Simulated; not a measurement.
`OC(S)SS` and `CSC(O)S` differ in one atom or group.

PBE0-D4/def2-TZVP geometries, multiplicity 1. Each molecule was computed in one conformer, which needn't be the lowest.

| property | `OC(S)SS` |
| --- | --- |
| HOMO energy (PBE0/def2-TZVPP) / eV | -7.21 |
| LUMO energy (PBE/def2-TZVPP) / eV | -1.95 |
| HOMO energy (ωB97M-V/def2-TZVPP) / eV | -9.41 |
| HOMO–LUMO gap (PBE/def2-TZVPP) / eV | 3.99 |
| size of the dipole moment (PBE/def2-TZVPP) / D | 1.34 |
| HOMO–LUMO gap (ωB97M-V/def2-TZVPP) / eV | 10.54 |

(1) Give the same properties after the change, and the shifts. (An estimate is asked.)

Answers

(1) The program gave:
```json
{"property": "HOMO energy (PBE0/def2-TZVPP) / eV", "`CSC(O)S`": "-6.57", "shift": "0.64"}
{"property": "LUMO energy (PBE/def2-TZVPP) / eV", "`CSC(O)S`": "-1.03", "shift": "0.92"}
{"property": "HOMO energy (ωB97M-V/def2-TZVPP) / eV", "`CSC(O)S`": "-8.75", "shift": "0.66"}
{"property": "HOMO–LUMO gap (PBE/def2-TZVPP) / eV", "`CSC(O)S`": "4.33", "shift": "0.34"}
{"property": "size of the dipole moment (PBE/def2-TZVPP) / D", "`CSC(O)S`": "0.86", "shift": "-0.48"}
{"property": "HOMO–LUMO gap (ωB97M-V/def2-TZVPP) / eV", "`CSC(O)S`": "10.55", "shift": "0.01"}
```

With PBE0 the HOMO rises by 0.64 eV and the LUMO rises by 0.88 eV, so the gap widens by about 0.24 eV. PBE moves the HOMO by 0.58 eV and ωB97M-V by 0.66 eV. Dipoles are sizes alone; their direction can turn.

Positive LUMOs are unbound, so they and the gaps depend on the basis.

Wall-clock times of runs on species here (9 to 11 atoms): PBE0-D4/def2-TZVPP single point (2 runs), 3.4 to 7 s each; B97M-V/def2-TZVPP single point, 9 s; wB97M-V/def2-TZVPP single point (2 runs), 12 to 13 s each; PBE0-D4/def2-TZVP relaxation (2 runs), 37 to 54 s each; PBE0-D4/def2-TZVP vibrational analysis, 2.4 min. They ran on 4 threads of Arm Neoverse V2 or Intel Xeon Platinum 8259CL. The hosts were shared, and the program was a development build.
